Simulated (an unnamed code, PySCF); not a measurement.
The pair A = CH4 (SMILES C) (first 5 atoms), B = C2H4 (SMILES C=C); geometry from B3LYP-D3(BJ)/def2-TZVP.
(charge 0, multiplicity 1):
```xyz
11

C     -0.024     0.009    -0.104
H     -0.367     1.006    -0.378
H      0.896     0.088     0.473
H     -0.788    -0.486     0.493
H      0.163    -0.570    -1.008
C      0.239    -0.632     3.722
C     -0.198     0.617     3.652
H      0.416    -1.121     4.672
H      0.438    -1.215     2.832
H     -0.374     1.105     2.701
H     -0.397     1.201     4.542
```

Frozen-core correlation. CBS(a, b) extrapolates the correlation energy as X⁻³ and adds the Hartree–Fock energy of set b. MP2 and its Hartree–Fock in aug-cc-pVTZ are density fitted.

The values were computed with the unnamed code (Gaussian basis) for Hartree–Fock, density functionals and correlated methods; PySCF for the dispersion terms. Values without a source in brackets are computed.

The monomers are drawn apart, rigid, along the line of their centres of mass. Counterpoise-corrected interaction energies (kcal/mol):

| level | R = 5.004 Å | R = 6.217 Å |
|---|---|---|
| PBE-D3(BJ)/def2-TZVPPD | -0.3668 | -0.0796 |
| wB97M-V/def2-TZVPPD | -0.2488 | -0.0647 |
| MP2/CBS(aug-cc-pVDZ, aug-cc-pVTZ) + ΔCCSD(T)/aug-cc-pVDZ | -0.2582 | -0.0642 |

R is the distance of the centres of mass. Find the local exponent m of E ∝ R⁻ᵐ between the two points.


m = ln(E₁/E₂)/ln(R₂/R₁): PBE-D3(BJ)/def2-TZVPPD 7.0; wB97M-V/def2-TZVPPD 6.2; MP2/CBS(aug-cc-pVDZ, aug-cc-pVTZ) + ΔCCSD(T)/aug-cc-pVDZ 6.4. For scale, two fixed dipoles give m = 3, dipole and quadrupole 4, quadrupoles 5, and dispersion or dipole-induced dipole 6 at long range; at these distances several terms mix, and what is left of overlap and damping shifts m, so it need not match one of them.

The unnamed code is a quantum-chemistry and plane-wave program.
